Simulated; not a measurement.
# C3H5FO: two torsions

Aim: map the energy of C₃H₅FO, SMILES CC=C(O)F over two coordinates, and find its wells, ridges and stiffness.

Program: an electronic-structure code. Level of theory: RKS PBE-D4/def2-TZVP. These are calculated values, not measurements.

## (1) Where the work starts

10 atoms, charge 0, spin multiplicity 1.

Atoms are counted from 1 here; the program's logs count them from 0.

Bond lengths: C1–C2 1.499 Å, C1–H6 1.112 Å, C1–H7 1.107 Å, C1–H8 1.112 Å, C2–C3 1.344 Å, C2–H9 1.100 Å, C3–O4 1.350 Å, C3–F5 1.353 Å, O4–H10 0.976 Å. Angles: C2–C1–H6 111.7°, C2–C1–H7 111.5°, C2–C1–H8 111.6°, H6–C1–H7 107.7°, H6–C1–H8 106.5°, H7–C1–H8 107.6°, C1–C2–C3 123.9°, C1–C2–H9 120.2°, C3–C2–H9 115.9°, C2–C3–O4 126.1°, C2–C3–F5 121.9°, O4–C3–F5 112.0°, C3–O4–H10 107.5°.

Coordinates:

```
atom    x (Å)    y (Å)    z (Å)
  C1  -1.1528  -0.8060   0.1062
  C2  -0.1994   0.2250   0.6312
  C3   0.8973   0.6361  -0.0280
  O4   1.3115   0.1954  -1.2353
  F5   1.7299   1.5732   0.4816
  H6  -2.1795  -0.3949  -0.0092
  H7  -0.8314  -1.1894  -0.8812
  H8  -1.2362  -1.6752   0.7941
  H9  -0.3764   0.6939   1.6099
 H10   2.1199   0.6908  -1.4662
```

This geometry comes from a loose relaxation at PBE in a small basis, which is not shown.

## (2) Relaxing the molecule

input.yaml

```yaml
crystal:
  periodic: [false, false, false]
  atoms:
    - { symbol: C, position_ang: [-1.152775, -0.805963, 0.106208] }
    - { symbol: C, position_ang: [-0.199401, 0.224978, 0.631206] }
    - { symbol: C, position_ang: [0.897311, 0.636073, -0.028039] }
    - { symbol: O, position_ang: [1.311521, 0.195434, -1.235347] }
    - { symbol: F, position_ang: [1.729856, 1.573189, 0.481634] }
    - { symbol: H, position_ang: [-2.179464, -0.39493, -0.009152] }
    - { symbol: H, position_ang: [-0.831387, -1.189431, -0.881229] }
    - { symbol: H, position_ang: [-1.236218, -1.675219, 0.794146] }
    - { symbol: H, position_ang: [-0.376384, 0.693908, 1.609872] }
    - { symbol: H, position_ang: [2.119942, 0.69076, -1.466199] }
basis:
  gaussian: { orbitals: def2-TZVP }
hamiltonian:
  xc: pbe
  dispersion: d4
output:
  forces: true
relax:
  f_tol: 0.003
  max_steps: 120
```

Run with:

```sh
$ dft run input.yaml --threads 1 --pin off --max-ram 2560MiB --backend cpu --events-out ev --progress --plain --runs-dir out
```

Output:

```text
Warning: RAYON_NUM_THREADS=1 ignored (pool sized by the plan → 1); use --threads N
The last accepted step is kept in <dir> (removed where the run ends without a failure and the disk answers)
Engine: dft, aarch64-unknown-linux-gnu
Functional definition: PBE
  parameter kappa = 0.804
  parameter beta = 0.06672455060314922
  exchange = pbe_x(kappa = kappa, mu = beta*pi^2/3)
  correlation = pbe_c(beta = beta)
1067 factors; their error is unknown
mean field evaluation 1: about -7936.7566 eV, gradient 8.0e1 eV
mean field evaluation 2: about -7908.1104 eV, gradient 1.3e2 eV
mean field evaluation 4: about -7949.8894 eV, gradient 1.4e1 eV
mean field evaluation 8: about -7950.2642 eV, gradient 1.9e-1 eV
mean field evaluation 16: about -7950.2337 eV, gradient 8.9e-3 eV
mean field -7950.23366219 eV, -292.1656982237 hartree, gradient 1.1e-5 eV, S^2 0.000000; 0 other end points of the search recorded, 0 dependent functions left out
the calculation of the forces begins
reference -7950.23369846 eV, -292.1656995565 hartree; 20, 20 occupied and 165, 165 virtual orbitals, 1067 factors
relax step   1: F+E_penalty+E_count = -7950.38585371 eV  Δ(F+E_penalty+E_count) = +0.000e0 eV  max|allowed force component| = 7.092e-1 eV/Å  Δτ_max = 0.0000 Å  (31 SCF iters, accepted)
these checks for a lower state are left out or cut short: starts, cluster_reference, orbital_swaps, neighbouring_geometries, increment
1067 factors; their error is unknown
mean field -7950.24297456 eV, -292.1660404468 hartree, gradient 1.6e-5 eV, S^2 0.000000; 0 other end points of the search recorded, 0 dependent functions left out
the calculation of the forces begins
reference -7950.24301066 eV, -292.1660417734 hartree; 20, 20 occupied and 165, 165 virtual orbitals, 1067 factors
relax step   2: F+E_penalty+E_count = -7950.39539608 eV  Δ(F+E_penalty+E_count) = -9.542e-3 eV  max|allowed force component| = 2.891e-1 eV/Å  Δτ_max = 0.0098 Å  (34 SCF iters, accepted)
these checks for a lower state are left out or cut short: starts, cluster_reference, orbital_swaps, neighbouring_geometries, increment
1067 factors; their error is unknown
mean field evaluation 32: about -7950.2443 eV, gradient 2.6e-4 eV
mean field -7950.24434472 eV, -292.1660907993 hartree, gradient 1.6e-5 eV, S^2 0.000000; 0 other end points of the search recorded, 0 dependent functions left out
the calculation of the forces begins
reference -7950.24438072 eV, -292.1660921223 hartree; 20, 20 occupied and 165, 165 virtual orbitals, 1067 factors
relax step   3: F+E_penalty+E_count = -7950.39680882 eV  Δ(F+E_penalty+E_count) = -1.413e-3 eV  max|allowed force component| = 3.030e-2 eV/Å  Δτ_max = 0.0046 Å  (34 SCF iters, accepted)
these checks for a lower state are left out or cut short: starts, cluster_reference, orbital_swaps, neighbouring_geometries, increment
1067 factors; their error is unknown
mean field -7950.24440299 eV, -292.1660929408 hartree, gradient 1.6e-5 eV, S^2 0.000000; 0 other end points of the search recorded, 0 dependent functions left out
the calculation of the forces begins
reference -7950.24443899 eV, -292.1660942636 hartree; 20, 20 occupied and 165, 165 virtual orbitals, 1067 factors
relax step   4: F+E_penalty+E_count = -7950.39684694 eV  Δ(F+E_penalty+E_count) = -3.812e-5 eV  max|allowed force component| = 1.819e-2 eV/Å  Δτ_max = 0.0020 Å  (34 SCF iters, accepted)
these checks for a lower state are left out or cut short: starts, cluster_reference, orbital_swaps, neighbouring_geometries, increment
1067 factors; their error is unknown
mean field -7950.24440233 eV, -292.1660929163 hartree, gradient 1.6e-5 eV, S^2 0.000000; 0 other end points of the search recorded, 0 dependent functions left out
the calculation of the forces begins
reference -7950.24443832 eV, -292.1660942390 hartree; 20, 20 occupied and 165, 165 virtual orbitals, 1067 factors
relax step   5: F+E_penalty+E_count = -7950.39685538 eV  Δ(F+E_penalty+E_count) = -8.439e-6 eV  max|allowed force component| = 1.358e-2 eV/Å  Δτ_max = 0.0033 Å  (34 SCF iters, accepted)
these checks for a lower state are left out or cut short: starts, cluster_reference, orbital_swaps, neighbouring_geometries, increment
1067 factors; their error is unknown
mean field -7950.24444010 eV, -292.1660943045 hartree, gradient 1.6e-5 eV, S^2 0.000000; 0 other end points of the search recorded, 0 dependent functions left out
the calculation of the forces begins
reference -7950.24447609 eV, -292.1660956272 hartree; 20, 20 occupied and 165, 165 virtual orbitals, 1067 factors
relax step   6: F+E_penalty+E_count = -7950.39687758 eV  Δ(F+E_penalty+E_count) = -2.221e-5 eV  max|allowed force component| = 1.480e-2 eV/Å  Δτ_max = 0.0040 Å  (33 SCF iters, accepted)
these checks for a lower state are left out or cut short: starts, cluster_reference, orbital_swaps, neighbouring_geometries, increment
1067 factors; their error is unknown
mean field -7950.24446002 eV, -292.1660950367 hartree, gradient 1.6e-5 eV, S^2 0.000000; 0 other end points of the search recorded, 0 dependent functions left out
the calculation of the forces begins
reference -7950.24449602 eV, -292.1660963595 hartree; 20, 20 occupied and 165, 165 virtual orbitals, 1067 factors
relax step   7: F+E_penalty+E_count = -7950.39689687 eV  Δ(F+E_penalty+E_count) = -1.928e-5 eV  max|allowed force component| = 1.124e-2 eV/Å  Δτ_max = 0.0044 Å  (33 SCF iters, accepted)
these checks for a lower state are left out or cut short: starts, cluster_reference, orbital_swaps, neighbouring_geometries, increment
1067 factors; their error is unknown
mean field evaluation 64: about -7950.2684 eV, gradient 1.6e0 eV
mean field -7950.24452284 eV, -292.1660973452 hartree, gradient 1.6e-5 eV, S^2 0.000000; 0 other end points of the search recorded, 0 dependent functions left out
the calculation of the forces begins
reference -7950.24455885 eV, -292.1660986685 hartree; 20, 20 occupied and 165, 165 virtual orbitals, 1067 factors
relax step   8: F+E_penalty+E_count = -7950.39695590 eV  Δ(F+E_penalty+E_count) = -5.903e-5 eV  max|allowed force component| = 2.893e-2 eV/Å  Δτ_max = 0.0216 Å  (31 SCF iters, accepted)
these checks for a lower state are left out or cut short: starts, cluster_reference, orbital_swaps, neighbouring_geometries, increment
1067 factors; their error is unknown
mean field -7950.24457547 eV, -292.1660992791 hartree, gradient 1.6e-5 eV, S^2 0.000000; 0 other end points of the search recorded, 0 dependent functions left out
the calculation of the forces begins
reference -7950.24461148 eV, -292.1661006026 hartree; 20, 20 occupied and 165, 165 virtual orbitals, 1067 factors
relax step   9: F+E_penalty+E_count = -7950.39700975 eV  Δ(F+E_penalty+E_count) = -5.385e-5 eV  max|allowed force component| = 3.794e-2 eV/Å  Δτ_max = 0.0156 Å  (32 SCF iters, accepted)
these checks for a lower state are left out or cut short: starts, cluster_reference, orbital_swaps, neighbouring_geometries, increment
1067 factors; their error is unknown
mean field -7950.24467076 eV, -292.1661027809 hartree, gradient 1.7e-5 eV, S^2 0.000000; 0 other end points of the search recorded, 0 dependent functions left out
the calculation of the forces begins
reference -7950.24470678 eV, -292.1661041048 hartree; 20, 20 occupied and 165, 165 virtual orbitals, 1067 factors
relax step  10: F+E_penalty+E_count = -7950.39710821 eV  Δ(F+E_penalty+E_count) = -9.846e-5 eV  max|allowed force component| = 8.126e-2 eV/Å  Δτ_max = 0.0226 Å  (33 SCF iters, accepted)
these checks for a lower state are left out or cut short: starts, cluster_reference, orbital_swaps, neighbouring_geometries, increment
1067 factors; their error is unknown
mean field -7950.24486571 eV, -292.1661099454 hartree, gradient 1.6e-5 eV, S^2 0.000000; 0 other end points of the search recorded, 0 dependent functions left out
the calculation of the forces begins
reference -7950.24490175 eV, -292.1661112697 hartree; 20, 20 occupied and 165, 165 virtual orbitals, 1067 factors
relax step  11: F+E_penalty+E_count = -7950.39729977 eV  Δ(F+E_penalty+E_count) = -1.916e-4 eV  max|allowed force component| = 7.732e-2 eV/Å  Δτ_max = 0.0120 Å  (33 SCF iters, accepted)
these checks for a lower state are left out or cut short: starts, cluster_reference, orbital_swaps, neighbouring_geometries, increment
1067 factors; their error is unknown
mean field evaluation 96: about -7950.2451 eV, gradient 8.2e-3 eV
mean field -7950.24509478 eV, -292.1661183636 hartree, gradient 1.7e-5 eV, S^2 0.000000; 0 other end points of the search recorded, 0 dependent functions left out
the calculation of the forces begins
reference -7950.24513080 eV, -292.1661196873 hartree; 20, 20 occupied and 165, 165 virtual orbitals, 1067 factors
relax step  12: F+E_penalty+E_count = -7950.39756950 eV  Δ(F+E_penalty+E_count) = -2.697e-4 eV  max|allowed force component| = 8.246e-2 eV/Å  Δτ_max = 0.0214 Å  (32 SCF iters, accepted)
these checks for a lower state are left out or cut short: starts, cluster_reference, orbital_swaps, neighbouring_geometries, increment
1067 factors; their error is unknown
mean field -7950.24483797 eV, -292.1661089259 hartree, gradient 1.7e-5 eV, S^2 0.000000; 0 other end points of the search recorded, 0 dependent functions left out
the calculation of the forces begins
reference -7950.24487413 eV, -292.1661102547 hartree; 20, 20 occupied and 165, 165 virtual orbitals, 1067 factors
relax step  13: F+E_penalty+E_count = -7950.39732293 eV  Δ(F+E_penalty+E_count) = +2.466e-4 eV  max|allowed force component| = 1.590e-1 eV/Å  Δτ_max = 0.0581 Å  (31 SCF iters, rejected (line search))
these checks for a lower state are left out or cut short: starts, cluster_reference, orbital_swaps, neighbouring_geometries, increment
1067 factors; their error is unknown
mean field -7950.24573872 eV, -292.1661420277 hartree, gradient 1.7e-5 eV, S^2 0.000000; 0 other end points of the search recorded, 0 dependent functions left out
the calculation of the forces begins
reference -7950.24577479 eV, -292.1661433532 hartree; 20, 20 occupied and 165, 165 virtual orbitals, 1067 factors
relax step  14: F+E_penalty+E_count = -7950.39822683 eV  Δ(F+E_penalty+E_count) = -6.573e-4 eV  max|allowed force component| = 2.998e-2 eV/Å  Δτ_max = 0.0290 Å  (31 SCF iters, accepted)
these checks for a lower state are left out or cut short: starts, cluster_reference, orbital_swaps, neighbouring_geometries, increment
1067 factors; their error is unknown
mean field -7950.23629114 eV, -292.1657948356 hartree, gradient 2.2e-5 eV, S^2 0.000000; 0 other end points of the search recorded, 0 dependent functions left out
the calculation of the forces begins
reference -7950.23632735 eV, -292.1657961665 hartree; 20, 20 occupied and 165, 165 virtual orbitals, 1067 factors
relax step  15: F+E_penalty+E_count = -7950.38882709 eV  Δ(F+E_penalty+E_count) = +9.400e-3 eV  max|allowed force component| = 6.636e-1 eV/Å  Δτ_max = 0.0976 Å  (31 SCF iters, rejected (line search))
these checks for a lower state are left out or cut short: starts, cluster_reference, orbital_swaps, neighbouring_geometries, increment
1067 factors; their error is unknown
mean field -7950.24589323 eV, -292.1661477059 hartree, gradient 1.6e-5 eV, S^2 0.000000; 0 other end points of the search recorded, 0 dependent functions left out
the calculation of the forces begins
reference -7950.24592931 eV, -292.1661490320 hartree; 20, 20 occupied and 165, 165 virtual orbitals, 1067 factors
relax step  16: F+E_penalty+E_count = -7950.39838614 eV  Δ(F+E_penalty+E_count) = -1.593e-4 eV  max|allowed force component| = 1.746e-2 eV/Å  Δτ_max = 0.0127 Å  (33 SCF iters, accepted)
these checks for a lower state are left out or cut short: starts, cluster_reference, orbital_swaps, neighbouring_geometries, increment
1067 factors; their error is unknown
mean field evaluation 128: about -7950.2787 eV, gradient 7.6e-4 eV
mean field -7950.24580411 eV, -292.1661444307 hartree, gradient 1.7e-5 eV, S^2 0.000000; 0 other end points of the search recorded, 0 dependent functions left out
the calculation of the forces begins
reference -7950.24584020 eV, -292.1661457573 hartree; 20, 20 occupied and 165, 165 virtual orbitals, 1067 factors
relax step  17: F+E_penalty+E_count = -7950.39834913 eV  Δ(F+E_penalty+E_count) = +3.700e-5 eV  max|allowed force component| = 5.795e-2 eV/Å  Δτ_max = 0.0049 Å  (33 SCF iters, rejected (line search))
these checks for a lower state are left out or cut short: starts, cluster_reference, orbital_swaps, neighbouring_geometries, increment
1067 factors; their error is unknown
mean field -7950.24594936 eV, -292.1661497687 hartree, gradient 1.7e-5 eV, S^2 0.000000; 0 other end points of the search recorded, 0 dependent functions left out
the calculation of the forces begins
reference -7950.24598545 eV, -292.1661510949 hartree; 20, 20 occupied and 165, 165 virtual orbitals, 1067 factors
relax step  18: F+E_penalty+E_count = -7950.39844093 eV  Δ(F+E_penalty+E_count) = -5.479e-5 eV  max|allowed force component| = 9.008e-3 eV/Å  Δτ_max = 0.0023 Å  (34 SCF iters, accepted)
these checks for a lower state are left out or cut short: starts, cluster_reference, orbital_swaps, neighbouring_geometries, increment
1067 factors; their error is unknown
mean field -7950.24608035 eV, -292.1661545824 hartree, gradient 1.7e-5 eV, S^2 0.000000; 0 other end points of the search recorded, 0 dependent functions left out
the calculation of the forces begins
reference -7950.24611647 eV, -292.1661559098 hartree; 20, 20 occupied and 165, 165 virtual orbitals, 1067 factors
relax step  19: F+E_penalty+E_count = -7950.39861489 eV  Δ(F+E_penalty+E_count) = -1.740e-4 eV  max|allowed force component| = 1.564e-2 eV/Å  Δτ_max = 0.0250 Å  (32 SCF iters, accepted)
these checks for a lower state are left out or cut short: starts, cluster_reference, orbital_swaps, neighbouring_geometries, increment
1067 factors; their error is unknown
mean field -7950.24613815 eV, -292.1661567065 hartree, gradient 1.7e-5 eV, S^2 0.000000; 0 other end points of the search recorded, 0 dependent functions left out
the calculation of the forces begins
reference -7950.24617426 eV, -292.1661580338 hartree; 20, 20 occupied and 165, 165 virtual orbitals, 1067 factors
relax step  20: F+E_penalty+E_count = -7950.39863610 eV  Δ(F+E_penalty+E_count) = -2.121e-5 eV  max|allowed force component| = 9.547e-3 eV/Å  Δτ_max = 0.0058 Å  (33 SCF iters, accepted)
these checks for a lower state are left out or cut short: starts, cluster_reference, orbital_swaps, neighbouring_geometries, increment
1067 factors; their error is unknown
mean field evaluation 160: about -7950.2461 eV, gradient 1.7e-5 eV
mean field -7950.24612220 eV, -292.1661561204 hartree, gradient 1.7e-5 eV, S^2 0.000000; 0 other end points of the search recorded, 0 dependent functions left out
the calculation of the forces begins
reference -7950.24615832 eV, -292.1661574479 hartree; 20, 20 occupied and 165, 165 virtual orbitals, 1067 factors
relax step  21: F+E_penalty+E_count = -7950.39864344 eV  Δ(F+E_penalty+E_count) = -7.345e-6 eV  max|allowed force component| = 3.656e-3 eV/Å  Δτ_max = 0.0030 Å  (33 SCF iters, accepted)
these checks for a lower state are left out or cut short: starts, cluster_reference, orbital_swaps, neighbouring_geometries, increment
1067 factors; their error is unknown
mean field -7950.24612154 eV, -292.1661560961 hartree, gradient 1.7e-5 eV, S^2 0.000000; 0 other end points of the search recorded, 0 dependent functions left out
the calculation of the forces begins
reference -7950.24615765 eV, -292.1661574234 hartree; 20, 20 occupied and 165, 165 virtual orbitals, 1067 factors
relax step  22: F+E_penalty+E_count = -7950.39864533 eV  Δ(F+E_penalty+E_count) = -1.885e-6 eV  max|allowed force component| = 1.505e-3 eV/Å  Δτ_max = 0.0014 Å  (34 SCF iters, accepted)
1067 factors; their error is unknown
mean field evaluation 192: about -7950.2461 eV, gradient 7.3e-4 eV
mean field -7950.24612154 eV, -292.1661560961 hartree, gradient 1.7e-5 eV, S^2 0.000000; 1 other end points of the search recorded, 0 dependent functions left out
the calculation of the forces begins
reference -7950.24615765 eV, -292.1661574234 hartree; 20, 20 occupied and 165, 165 virtual orbitals, 1067 factors
Total energy: -7950.39868145 eV, -292.1717625694 hartree
Atom 0 at    -1.151041    -0.797170     0.097669 Å, force     0.000059    -0.000499    -0.000302 eV/Å
Atom 1 at    -0.204015     0.235771     0.623703 Å, force    -0.001282     0.000160     0.000983 eV/Å
Atom 2 at     0.912035     0.609403    -0.002054 Å, force     0.000590     0.001505     0.001050 eV/Å
Atom 3 at     1.401212     0.090652    -1.151699 Å, force     0.000510    -0.000570    -0.000985 eV/Å
Atom 4 at     1.727125     1.577080     0.501880 Å, force     0.000438    -0.000434    -0.000685 eV/Å
Atom 5 at    -2.175739    -0.398645     0.028457 Å, force     0.000039    -0.000021     0.000257 eV/Å
Atom 6 at    -0.852724    -1.142042    -0.900663 Å, force    -0.000039     0.000104    -0.000059 eV/Å
Atom 7 at    -1.195213    -1.678502     0.758138 Å, force     0.000146    -0.000070    -0.000292 eV/Å
Atom 8 at    -0.404611     0.717753     1.580347 Å, force    -0.000269    -0.000059    -0.000166 eV/Å
Atom 9 at     2.025971     0.734498    -1.532679 Å, force    -0.000192    -0.000116     0.000199 eV/Å
Dipole moment:     0.031706     0.049998    -0.165351 e Å
```

Wall time 2.2 min (1 thread of Arm Neoverse V1, shared host); peak memory 0.34 GiB.

Along the way: (the energy doesn't fall at every step)

| step | energy from step 1 (eV) | largest force component (eV/Å) |
| --- | --- | --- |
| 1 | 0.0000 | 0.7092 |
| 2 | -0.0095 | 0.2891 |
| 3 | -0.0110 | 0.0303 |
| 4 | -0.0110 | 0.0182 |
| 5 | -0.0110 | 0.0136 |
| 6 | -0.0110 | 0.0148 |
| 7 | -0.0110 | 0.0112 |
| 8 | -0.0111 | 0.0289 |
| 9 | -0.0112 | 0.0379 |
| 10 | -0.0113 | 0.0813 |
| 11 | -0.0114 | 0.0773 |
| 12 | -0.0117 | 0.0825 |
| 13 | -0.0115 | 0.1590 |
| 14 | -0.0124 | 0.0300 |
| 15 | -0.0030 | 0.6636 |
| 16 | -0.0125 | 0.0175 |
| 17 | -0.0125 | 0.0580 |
| 18 | -0.0126 | 0.0090 |
| 19 | -0.0128 | 0.0156 |
| 20 | -0.0128 | 0.0095 |
| 21 | -0.0128 | 0.0037 |
| 22 | -0.0128 | 0.0015 |

Distances of close pairs at the start and the end, largest changes first:

```
 bond  before (Å)  after (Å)  change (Å)
C2–C3       1.344      1.333      -0.011
C1–H6       1.112      1.102      -0.010
C2–H9       1.100      1.090      -0.010
C1–H8       1.112      1.102      -0.009
C1–H7       1.107      1.098      -0.009
C3–F5       1.353      1.362      +0.009
C3–O4       1.350      1.353      +0.002
C1–C2       1.499      1.497      -0.002
```

## (3) Plan of the scan

The axes are (1) dihedral C2–C3–O4–H10: 10 values from −180 to 144 °, periodic; (2) dihedral C1–C2–C3–O4: 10 values from −180 to 144 °, periodic.

Nothing else is relaxed (all other coordinates rigid). Energies count from the relaxed molecule at the same level. Points are written as (first, second).

Of the runs on the grid, 3 are shown in the steps below; the others differ only in the two coordinates.

(Continued in part 2 of 2.)
